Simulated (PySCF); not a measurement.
# SiH₃Cl: a look at the electrons, part 2 of 4

For SiH₃Cl, the scripts below analyse its density (charges, bond critical points, surface potential), compute its lowest excited states, see where an electron leaves and enters, localise its valence orbitals and pull one bond apart with RHF, UHF and CASSCF.

PySCF 2.14.0; Gaussian basis, gas phase. The steps go on from the part before.

### Step 4. Excited states (HF/aug-cc-pvdz)

input.py reads:

```python
import numpy as np
from pyscf import gto, scf, dft, tdscf
from pyscf.scf import atom_ks, atom_hf
from scipy.linalg import block_diag

def solve(mol, dm0=None, hcore=None):
    mf = scf.UHF(mol) if mol.spin else scf.RHF(mol)
    mf = mf.density_fit(auxbasis='def2-universal-jkfit')
    mf.conv_tol, mf.max_cycle = 1e-8, 80
    if hcore is not None:
        mf.get_hcore = lambda *args: hcore
    mf.kernel(dm0)
    if not mf.converged:
        mf = mf.newton().run(mf.mo_coeff, mf.mo_occ, max_cycle=30)
    assert mf.converged, 'SCF not converged'
    return mf

mol = gto.M(atom='''
Cl    -1.04521     0.00001     0.00004
Si     0.96496    -0.00002     0.00005
H      1.41926    -1.25841    -0.58116
H      1.42063     0.12602     1.37895
H      1.41921     1.13260    -0.79915
''', basis='aug-cc-pvdz', charge=0, spin=0, verbose=4)
mf = solve(mol)
td = mf.TDA()
td.nstates, td.singlet, td.conv_tol = 4, True, 1e-5
td.kernel()
td.analyze()
x, y = np.array([p[0] for p in td.xy]), np.array([p[1] + 0 * p[0] for p in td.xy])
f, mu = td.oscillator_strength(), td.transition_dipole()
nto = [td.get_nto(state=i + 1, verbose=4) for i in range(len(td.e))]
# spherically averaged free atoms, for the promolecule
atm = scf.atom_hf.get_atm_nrhf(mol)
pro = block_diag(*[(atm[a[0]][2] * atm[a[0]][3]) @ atm[a[0]][2].T for a in mol._atom])
np.savez('result.npz', e=td.e, f=f, ok=td.converged, w=[n[0] for n in nto], nto=[n[1] for n in nto], x=x, y=y, c=mf.mo_coeff, occ=mf.mo_occ, eps=mf.mo_energy, pro=pro, mu=mu)
```

Launch:

```console
$ OMP_NUM_THREADS=1 python input.py
```

Output:

```text
[ENV] PYSCF_TMPDIR <dir>
[ENV] PYSCF_MAX_MEMORY 1650
[INPUT] verbose = 4
[INPUT] num. atoms = 5
[INPUT] num. electrons = 34
[INPUT] charge = 0
[INPUT] spin (= nelec alpha-beta = 2S) = 0
[INPUT] symmetry False subgroup None
[INPUT] Mole.unit = angstrom
[INPUT] Symbol           X                Y                Z      unit          X                Y                Z       unit  Magmom
[INPUT]  1 Cl    -1.045210000000   0.000010000000   0.000040000000 AA   -1.975160642657   0.000018897261   0.000075589045 Bohr   0.0
[INPUT]  2 Si     0.964960000000  -0.000020000000   0.000050000000 AA    1.823510121160  -0.000037794522   0.000094486306 Bohr   0.0
[INPUT]  3 H      1.419260000000  -1.258410000000  -0.581160000000 AA    2.682012699550  -2.378050252414  -1.098233234552 Bohr   0.0
[INPUT]  4 H      1.420630000000   0.126020000000   1.378950000000 AA    2.684601624341   0.238143286218   2.605837839469 Bohr   0.0
[INPUT]  5 H      1.419210000000   1.132600000000  -0.799150000000 AA    2.681918213244   2.140303808682  -1.510174632446 Bohr   0.0

nuclear repulsion = 88.0990942582178
number of shells = 31
number of NR pGTOs = 133
number of NR cGTOs = 81
basis = aug-cc-pvdz
ecp = {}

******** <class 'pyscf.df.df_jk.DFRHF'> ********
method = DFRHF
initial guess = minao
damping factor = 0
level_shift factor = 0
DIIS = <class 'pyscf.scf.diis.CDIIS'>
diis_start_cycle = 1
diis_space = 8
diis_damp = 0
SCF conv_tol = 1e-08
SCF conv_tol_grad = None
SCF max_cycles = 80
direct_scf = False
Set gradient conv threshold to 0.0001
Initial guess from minao.
******** <class 'pyscf.df.df.DF'> ********
auxbasis = def2-universal-jkfit
init E= -750.164770022715
  HOMO = -0.372735451483763  LUMO = 0.032824105125457  gap/eV = 11.03584
cycle= 1 E= -750.193423043423  delta_E= -0.0287  |g|= 0.266  |ddm|= 1.53
  HOMO = -0.446891450506762  LUMO = 0.0331720293547058  gap/eV = 13.06319
cycle= 2 E= -750.219644903327  delta_E= -0.0262  |g|= 0.0931  |ddm|= 0.444
  HOMO = -0.453669263766133  LUMO = 0.0387578217532858  gap/eV = 13.39962
cycle= 3 E= -750.222638174245  delta_E= -0.00299  |g|= 0.0215  |ddm|= 0.17
  HOMO = -0.451220076606616  LUMO = 0.0390758793403951  gap/eV = 13.34163
cycle= 4 E= -750.222893447822  delta_E= -0.000255  |g|= 0.00273  |ddm|= 0.0827
  HOMO = -0.45194862855384  LUMO = 0.0389859480249557  gap/eV = 13.35901
cycle= 5 E= -750.222898615065  delta_E= -5.17e-06  |g|= 0.000673  |ddm|= 0.0104
  HOMO = -0.45184162201136  LUMO = 0.038976969947822  gap/eV = 13.35585
cycle= 6 E= -750.222898967354  delta_E= -3.52e-07  |g|= 0.000186  |ddm|= 0.00163
  HOMO = -0.451887807130804  LUMO = 0.0389767979713196  gap/eV = 13.35711
cycle= 7 E= -750.22289899144  delta_E= -2.41e-08  |g|= 4.33e-05  |ddm|= 0.000351
  HOMO = -0.451883450731079  LUMO = 0.0389772138899596  gap/eV = 13.35700
cycle= 8 E= -750.222898992973  delta_E= -1.53e-09  |g|= 1.05e-05  |ddm|= 0.000105
  HOMO = -0.451884458941211  LUMO = 0.0389772247297042  gap/eV = 13.35703
Extra cycle  E= -750.222898993056  delta_E= -8.3e-11  |g|= 4.53e-06  |ddm|= 2.11e-05
converged SCF energy = -750.222898993056

******** <class 'pyscf.tdscf.rhf.TDA'> for <class 'pyscf.df.df_jk.DFRHF'> ********
nstates = 4 singlet
deg_eia_thresh = 1.000e-03
wfnsym = None
conv_tol = 1e-05
eigh lindep = 1e-12
eigh level_shift = 0
eigh max_cycle = 100

Excitation energies (eV)
[8.68689873 8.68838014 9.34451739 9.34663527]

** Singlet excitation energies and oscillator strengths **
Excited State   1:      8.68690 eV    142.73 nm  f=0.0130
      17 -> 19        0.56496
      17 -> 25        0.20329
      17 -> 28       -0.30757
Excited State   2:      8.68838 eV    142.70 nm  f=0.0131
      16 -> 19       -0.56490
      16 -> 25       -0.20313
      16 -> 28        0.30772
Excited State   3:      9.34452 eV    132.68 nm  f=0.0463
      14 -> 18        0.11135
      17 -> 18       -0.58894
      17 -> 25        0.26635
      17 -> 34       -0.10217
Excited State   4:      9.34664 eV    132.65 nm  f=0.0460
      13 -> 18       -0.11071
      16 -> 18        0.58896
      16 -> 25       -0.26666
      16 -> 34        0.10219

** Transition electric dipole moments (AU) **
state          X           Y           Z        Dip. S.      Osc.
  1        -0.0001     -0.2400      0.0597      0.0612      0.0130
  2        -0.0008      0.0598      0.2411      0.0617      0.0131
  3        -0.0002     -0.4395      0.0963      0.2024      0.0463
  4        -0.0014      0.0962      0.4376      0.2008      0.0460

** Transition velocity dipole moments (imaginary part, AU) **
state          X           Y           Z        Dip. S.      Osc.
  1        -0.0000     -0.0977      0.0243      0.0101      0.0211
  2        -0.0002      0.0243      0.0979      0.0102      0.0213
  3        -0.0001     -0.1672      0.0366      0.0293      0.0568
  4        -0.0004      0.0366      0.1667      0.0291      0.0565

** Transition magnetic dipole moments (imaginary part, AU) **
state          X           Y           Z
  1        -0.0020     -0.3539     -1.4255
  2         0.0003     -1.4243      0.3539
  3         0.0015      0.1286      0.5865
  4         0.0000      0.5852     -0.1286
State 1: 8.6869 eV  NTO largest component 0.9559173914870968
    occ-NTO: 0.996588 (MO #17)
    vir-NTO: 0.818288 (MO #19) + -0.448469 (MO #28)
State 2: 8.68838 eV  NTO largest component 0.9558914025172485
    occ-NTO: 0.996558 (MO #16)
    vir-NTO: 0.818229 (MO #19) + -0.448728 (MO #28)
State 3: 9.34452 eV  NTO largest component 0.9351471489899011
    occ-NTO: 0.986337 (MO #17)
    vir-NTO: 0.876485 (MO #18) + -0.389037 (MO #25)
State 4: 9.34664 eV  NTO largest component 0.9351268088294306
    occ-NTO: 0.986251 (MO #16)
    vir-NTO: 0.876470 (MO #18) + -0.389472 (MO #25)
Spherically averaged atomic HF for {'Cl', 'Si', 'H'}

******** <class 'pyscf.scf.atom_hf.AtomSphAverageRHF'> ********
method = AtomSphAverageRHF
initial guess = minao
damping factor = 0
level_shift factor = 0
DIIS = <class 'pyscf.scf.diis.CDIIS'>
diis_start_cycle = 1
diis_space = 8
diis_damp = 0
SCF conv_tol = 1e-09
SCF conv_tol_grad = None
SCF max_cycles = 50
direct_scf = True
direct_scf_tol = 1e-13
atom = Cl
Set gradient conv threshold to 3.16228e-05
init E= -459.25718488272
cycle= 1 E= -459.272162940311  delta_E= -0.015  |g|=    0  |ddm|= 0.116
cycle= 2 E= -459.272239111058  delta_E= -7.62e-05  |g|=    0  |ddm|= 0.0195
cycle= 3 E= -459.272243836774  delta_E= -4.73e-06  |g|=    0  |ddm|= 0.00531
cycle= 4 E= -459.272243991176  delta_E= -1.54e-07  |g|=    0  |ddm|= 0.00129
cycle= 5 E= -459.272243991368  delta_E= -1.92e-10  |g|=    0  |ddm|= 5.14e-05
Extra cycle  E= -459.27224399137  delta_E= -1.53e-12  |g|=    0  |ddm|= 4.17e-06
Atomic HF for atom  Cl  converged. SCF energy = -459.27224399137

******** <class 'pyscf.scf.atom_hf.AtomSphAverageRHF'> ********
method = AtomSphAverageRHF
initial guess = minao
damping factor = 0
level_shift factor = 0
DIIS = <class 'pyscf.scf.diis.CDIIS'>
diis_start_cycle = 1
diis_space = 8
diis_damp = 0
SCF conv_tol = 1e-09
SCF conv_tol_grad = None
SCF max_cycles = 50
direct_scf = True
direct_scf_tol = 1e-13
atom = Si
Set gradient conv threshold to 3.16228e-05
init E= -288.594927210356
cycle= 1 E= -288.628163143917  delta_E= -0.0332  |g|=    0  |ddm|= 0.393
cycle= 2 E= -288.630327201001  delta_E= -0.00216  |g|=    0  |ddm|= 0.169
cycle= 3 E= -288.63053155089  delta_E= -0.000204  |g|=    0  |ddm|= 0.028
cycle= 4 E= -288.630534574772  delta_E= -3.02e-06  |g|=    0  |ddm|= 0.0079
cycle= 5 E= -288.630534580286  delta_E= -5.51e-09  |g|=    0  |ddm|= 0.000268
cycle= 6 E= -288.630534580344  delta_E= -5.82e-11  |g|=    0  |ddm|= 4.68e-05
Extra cycle  E= -288.630534580346  delta_E= -2.33e-12  |g|=    0  |ddm|= 4.3e-06
Atomic HF for atom  Si  converged. SCF energy = -288.630534580346

******** 1 electron system ********
Atomic HF for atom  H  converged. SCF energy = -0.499334315439586
```

Run time: 7.4 s. Hardware: 1 thread of Intel Xeon Platinum 8488C (Sapphire Rapids), shared host; peak memory 0.24 GiB.

### Step 5. What the saved matrices give

CIS singlet states:

```csv
state,energy (eV),f,leading pair's weight
S1,8.69,0.013,0.96
S2,8.69,0.013,0.96
S3,9.35,0.046,0.94
S4,9.35,0.046,0.94
```

(Continued in part 3 of 4.)
